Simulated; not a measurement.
The input, for the program:

```yaml
crystal:
  periodic: [false, false, false]
  atoms:
    - {symbol: Si, position_ang: [0.000000, 0.068696, 2.125663]}
    - {symbol: P, position_ang: [0.000000, -0.166364, 0.000000]}
    - {symbol: Si, position_ang: [0.000000, 0.068696, -2.125663]}
    - {symbol: H, position_ang: [-0.000001, 1.283999, 0.000000]}
basis:
  gaussian: {orbitals: cc-pVDZ}
total_charge: 1
magnetization: {spin_polarized: false, initial_magnetization: 1}
correlation: {method: bccd, electrons: outside_noble_gas}
scf: {omitted_lower_state_checks: [cluster_reference]}
```

```sh
$ dft run in.yaml --threads 1 --pin off --events-out ev --progress --plain --max-ram 2393MiB
```

Problem. Roughly how long does this take on 1 thread of Arm Neoverse V1, shared host, and how much host memory?

Solution. 7 s wall and 0.2 GiB.

```
these checks for a lower state are left out or cut short: cluster_reference
606 factors; integrals over basis functions are off by at most 1.4e-3 eV
mean field evaluation 1: about -25000.0366 eV, gradient 1.9e1 eV
mean field evaluation 2: about -25000.0722 eV, gradient 1.9e1 eV
mean field evaluation 4: about -25001.5680 eV, gradient 1.6e0 eV
mean field evaluation 8: about -25001.5953 eV, gradient 7.6e-2 eV
mean field evaluation 16: about -25001.5954 eV, gradient 2.7e-4 eV
mean field evaluation 32: about -25001.6171 eV, gradient 3.4e-1 eV
mean field evaluation 64: about -25001.8507 eV, gradient 1.5e-1 eV
mean field evaluation 96: about -25001.5954 eV, gradient 1.5e-3 eV
mean field evaluation 128: about -25001.8369 eV, gradient 5.6e-1 eV
mean field evaluation 160: about -25001.7787 eV, gradient 1.6e-1 eV
mean field evaluation 192: about -25001.5953 eV, gradient 7.9e-2 eV
mean field -25001.85814975 eV, -918.8013401350 hartree, gradient 2.9e-6 eV, S^2 0.750000; 15 other end points of the search recorded, 0 dependent functions left out
15 core orbitals not correlated: weight in the atoms' cores, before any rotation towards them, 1.000 or more for the frozen orbitals, at most 0.000 for the correlated occupied ones
reference -25001.85814975 eV, -918.8013401350 hartree; 7, 6 occupied and 37, 38 virtual orbitals, 606 factors
second order -6.97271774 eV of doubles, -0.09877265 eV of singles
cycle   1  -7.80768275 eV  change   -7.3e-1 eV  update   1.2e-1
cycle   2  -8.17780557 eV  change   -3.7e-1 eV  update   5.1e-2
cycle   3  -8.28909131 eV  change   -1.1e-1 eV  update   3.5e-2
cycle   4  -8.29632223 eV  change   -7.2e-3 eV  update   2.3e-2
cycle   5  -8.30552429 eV  change   -9.2e-3 eV  update   1.7e-2
cycle   6  -8.29662482 eV  change    8.9e-3 eV  update   9.4e-3
cycle   7  -8.29303449 eV  change    3.6e-3 eV  update   3.8e-3
cycle   8  -8.29361015 eV  change   -5.8e-4 eV  update   1.6e-3
cycle   9  -8.29365460 eV  change   -4.4e-5 eV  update   7.9e-4
cycle  10  -8.29389209 eV  change   -2.4e-4 eV  update   3.7e-4
cycle  11  -8.29368383 eV  change    2.1e-4 eV  update   1.9e-4
cycle  12  -8.29374461 eV  change   -6.1e-5 eV  update   7.9e-5
cycle  13  -8.29376652 eV  change   -2.2e-5 eV  update   3.3e-5
cycle  14  -8.29375704 eV  change    9.5e-6 eV  update   1.4e-5
Total energy: -25010.15190679 eV, -919.1061300846 hartree
Checks for a lower state left out: cluster_reference
```
